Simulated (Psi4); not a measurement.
**HOF (SMILES OF) at M06-2X/cc-pVTZ (sweep point 3)**

Aim: the vertical ionisation energy of HOF at M06-2X/cc-pVTZ (sweep point 3), from 2 runs. 

Program for the calculation: Psi4 1.11.

4 further runs of the same task are left out: 4 set aside as unsound or not needed.

## 1. Starting point

HOF: 3 atoms, total charge 0, spin state singlet. As SMILES, `OF`. The shape is that of a PBE0-D4/def2-TZVP optimisation.

Bond lengths: O1–F2 1.406 Å, O1–H3 0.969 Å. Angles: F2–O1–H3 99.1°.

## 2. A single-point energy at M06-2X/cc-pVTZ (sweep point 3)

Contents of job.py:

```python
import psi4

psi4.set_memory('1600 MB')
psi4.set_num_threads(1)
psi4.core.set_output_file('run.log', False)

geom = psi4.geometry("""
O      0.430590    -0.210340     0.216330
F     -0.221910     1.014620    -0.010980
H     -0.208690    -0.804280    -0.205350
units angstrom
symmetry c1
""")

options = {'basis': 'cc-pVTZ', 'reference': 'rks', 'puream': True, 'scf_type': 'pk', 'dft_radial_points': 99, 'dft_spherical_points': 590, 'd_convergence': 0.0001, 'e_convergence': 0.0001}
psi4.set_options(options)

E = psi4.energy("m06-2x", molecule=geom)
print('E =', round(E, 9))
```

Started as:

```bash
$ python job.py
```

run.log, cut to the lines that bear on the results:

```text
[...]
  Running in c1 symmetry.
[...]
  Nuclear repulsion =   34.062701107921029
[...]
  Multiplicity = 1
[...]
  Nalpha       = 9
  Nbeta        = 9
[...]
    Number of basis functions: 74
[...]
   @RKS iter   1:  -175.51001745393273   -4.56327e-01   4.12474e-03 ADIIS/DIIS
[...]
   @RKS iter   5:  -175.54014859872680   -7.52282e-05   5.99894e-05 DIIS
[...]
    Orbital Energies [Eh]
    ---------------------
    Doubly Occupied:
       1A    -25.288199     2A    -19.735970     3A     -1.407811
       4A     -1.100029     5A     -0.659067     6A     -0.593505
       7A     -0.585749     8A     -0.479527     9A     -0.411856
[...]
  @RKS Final Energy:  -175.54014859872680
   => Energetics <=
    Nuclear Repulsion Energy =             34.0627011079210291
    One-Electron Energy =                -311.0127864530574584
    Two-Electron Energy =                 110.6686438908145504
    DFT Exchange-Correlation Energy =      -9.2587071444049176
    Empirical Dispersion Energy =           0.0000000000000000
    VV10 Nonlocal Energy =                  0.0000000000000000
    Total Energy =                       -175.5401485987267733
[...]
 Multipole Moments:
 ------------------------------------------------------------------------------------
     Multipole            Electronic (a.u.)      Nuclear  (a.u.)        Total (a.u.)
 ------------------------------------------------------------------------------------
 L = 1.  Multiply by 2.5417464519 to convert [e a0] to [Debye]
 Dipole X            :         -0.3584675           -0.0741923           -0.4326598
 Dipole Y            :          1.0663665           -1.7197104           -0.6533439
 Dipole Z            :         -0.0000000            0.0000000           -0.0000000
 Magnitude           :                                                    0.7836151
[...]
```

Standard output:

```text
E = -175.540148599
```

Wall time 8.4 s (1 thread of Intel Xeon at 2.70GHz, shared host); peak memory 1.1 GiB.

## 3. The doublet cation

Contents of job.py:

```python
import psi4

psi4.set_memory(1600000000)
psi4.set_num_threads(1)
psi4.core.set_output_file('psi4.out', False)

mol = psi4.geometry("""
1 2
O      0.430590    -0.210340     0.216330
F     -0.221910     1.014620    -0.010980
H     -0.208690    -0.804280    -0.205350
units angstrom
symmetry c1
""")

psi4.set_options({
    'basis': 'cc-pVTZ',
    'reference': 'uks',
    'puream': True,
    'scf_type': 'pk',
    'dft_radial_points': 99,
    'dft_spherical_points': 590,
    'd_convergence': 0.0001,
    'e_convergence': 0.0001,
    'maxiter': 100,
})

E = psi4.energy('M06-2X')
print(f'M06-2X energy: {E:.10f} Eh')
```

Started as:

```bash
$ python job.py
```

psi4.out, cut to the lines that bear on the results:

```text
[...]
  Running in c1 symmetry.
[...]
  Nuclear repulsion =   34.062701107921029
[...]
  Multiplicity = 2
[...]
  Nalpha       = 9
  Nbeta        = 8
[...]
    Number of basis functions: 74
[...]
   @UKS iter   1:  -175.00401287190522    4.96772e-02   4.99318e-03 DIIS/ADIIS
[...]
   @UKS iter   8:  -175.05711882925061   -7.84633e-05   1.24037e-05 DIIS
[...]
   @S^2 Observed:                7.566320438E-01
[...]
    Orbital Energies [Eh]
    ---------------------
    Alpha Occupied:
       1A    -25.752495     2A    -20.270911     3A     -1.856503
       4A     -1.573263     5A     -1.101223     6A     -1.053888
       7A     -1.032109     8A     -0.912598     9A     -0.909093
    Alpha Virtual:
      10A     -0.407473    11A     -0.231077    12A      0.086143
      13A      0.236495    14A      0.236959    15A      0.237772
      16A      0.356376    17A      0.399247    18A      0.496125
      19A      0.499401    20A      0.576797    21A      0.641746
      22A      0.909103    23A      0.994159    24A      1.133053
      25A      1.249096    26A      1.356619    27A      1.481133
[...]
  @UKS Final Energy:  -175.05711882925061
   => Energetics <=
    Nuclear Repulsion Energy =             34.0627011079210291
    One-Electron Energy =                -303.0774893838027992
    Two-Electron Energy =                 102.9836605113526389
    DFT Exchange-Correlation Energy =      -9.0259910647215040
    Empirical Dispersion Energy =           0.0000000000000000
    VV10 Nonlocal Energy =                  0.0000000000000000
    Total Energy =                       -175.0571188292506122
[...]
 Multipole Moments:
 ------------------------------------------------------------------------------------
     Multipole            Electronic (a.u.)      Nuclear  (a.u.)        Total (a.u.)
 ------------------------------------------------------------------------------------
 L = 1.  Multiply by 2.5417464519 to convert [e a0] to [Debye]
 Dipole X            :         -0.2260454           -0.0741923           -0.3002377
 Dipole Y            :          0.5129483           -1.7197104           -1.2067621
 Dipole Z            :         -0.0000000            0.0000000           -0.0000000
 Magnitude           :                                                    1.2435503
[...]
```

The script printed:

```text
M06-2X energy: -175.0571188293 Eh
```

Wall time 13 s (1 thread of Intel Xeon at 2.70GHz, shared host); peak memory 1.1 GiB.

## 4. Results

Level: M06-2X/cc-pVTZ (sweep point 3).

| quantity | value |
| --- | --- |
| singlet HOF: total energy | -175.54015 Eh |
| singlet HOF: dipole moment | 1.99 D |
| singlet HOF: HOMO energy | -11.21 eV |
| singlet HOF: LUMO energy | 0.73 eV |
| singlet HOF: HOMO–LUMO gap | 11.93 eV |
| doublet cation: total energy | -175.05712 Eh |
| doublet cation: HOMO energy (highest over α and β) | -24.34 eV |
| doublet cation: LUMO energy (lowest over α and β) | -15.22 eV |
| doublet cation: ⟨S²⟩ | 0.757 |
| vertical ionisation energy (to the doublet cation) | 13.144 eV |

The vertical ionisation energy comes to 13.14 eV (1268 kJ/mol). −ε(HOMO) before ionisation, 11.21 eV, is 1.94 eV below this ionisation energy.
